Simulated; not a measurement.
# Redistribution: 2 CH4O3S → H2SO4 + C2H6O2S

Species: CH4O3S (methanesulfonic acid) `CS(=O)(=O)O`, singlet; H2SO4 (sulfuric acid) `O=S(=O)(O)O`, singlet; C2H6O2S (dimethyl sulfone) `CS(C)(=O)=O`, singlet. The partners trade CH3 for OH; both sit on S, so the bond types are kept.

Shapes, held fixed at every level: PBE0-D4/def2-TZVP. Flexible molecules stand in one conformer, not always the lowest. Programs: an electronic-structure code. The zero-point and thermal change to 298 K, harmonic and unscaled (PBE0-D4/def2-TZVP), is -0.5 kJ/mol.

Task: Estimate ΔH(298 K) of this reaction.

Result: The highest level, CCSD(T)/CBS estimate, gives ΔH(298 K) = +22.3 kJ/mol; the levels span +21.0 to +24.6. The column of differences is taken from that level and isn't an error. No measured value is set beside it here. The CBS estimate extrapolates MP2 from def2-TZVPP and def2-QZVPP and adds CCSD(T) − MP2 in the triple-zeta set, cores frozen. Core time is wall time times threads, on shared x86 and Arm servers, and rough.

```json
{"level": "PBE-D4/def2-TZVPP", "kind": "GGA", "ΔH(298 K) (kJ/mol)": "+22.9", "less CCSD(T)/CBS estimate": "+0.6", "core time (sum over the molecules)": "22 s"}
{"level": "r2SCAN-D4/def2-TZVPP", "kind": "meta-GGA", "ΔH(298 K) (kJ/mol)": "+21.9", "less CCSD(T)/CBS estimate": "-0.4", "core time (sum over the molecules)": "40 s"}
{"level": "B3LYP-D4/def2-TZVPP", "kind": "global hybrid", "ΔH(298 K) (kJ/mol)": "+22.7", "less CCSD(T)/CBS estimate": "+0.4", "core time (sum over the molecules)": "42 s"}
{"level": "BHLYP-D4/def2-TZVPP", "kind": "global hybrid", "ΔH(298 K) (kJ/mol)": "+21.1", "less CCSD(T)/CBS estimate": "-1.2", "core time (sum over the molecules)": "29 s"}
{"level": "PBE0-D4/def2-TZVPP", "kind": "global hybrid", "ΔH(298 K) (kJ/mol)": "+21.0", "less CCSD(T)/CBS estimate": "-1.3", "core time (sum over the molecules)": "28 s"}
{"level": "wB97X-V/def2-TZVPP", "kind": "range-separated hybrid", "ΔH(298 K) (kJ/mol)": "+22.2", "less CCSD(T)/CBS estimate": "-0.1", "core time (sum over the molecules)": "67 s"}
{"level": "MP2/def2-SVP", "kind": "perturbation theory", "ΔH(298 K) (kJ/mol)": "+24.6", "less CCSD(T)/CBS estimate": "+2.3", "core time (sum over the molecules)": "–"}
{"level": "CCSD(T)/CBS estimate", "kind": "coupled cluster or CI", "ΔH(298 K) (kJ/mol)": "+22.3", "less CCSD(T)/CBS estimate": "0.0", "core time (sum over the molecules)": "17 min"}
```

Run times: 24 of the runs behind this (inputs of 7 to 11 atoms) took 1.4 s to 2.4 min of wall time each (median 2.7 s), on 4 threads of Arm Neoverse V1 (where recorded). Among them: PBE-D4/def2-TZVPP single point (3 runs), 1.4 to 2.4 s each; BHLYP-D4/def2-TZVPP single point (3 runs), 1.8 to 2.9 s each; CCSD(T)/def2-SVP single point (3 runs), 2.1 to 5.5 s each; r2SCAN-D4/def2-TZVPP single point (3 runs), 2.7 to 4.5 s each; wB97X-V/def2-TZVPP single point (3 runs), 4.4 to 7.5 s each; PBE0-D4/def2-TZVP vibrational analysis (3 runs), 59 s to 2.4 min each. This isn't a like-for-like benchmark. Some hosts were shared with other jobs. The program was a development build.
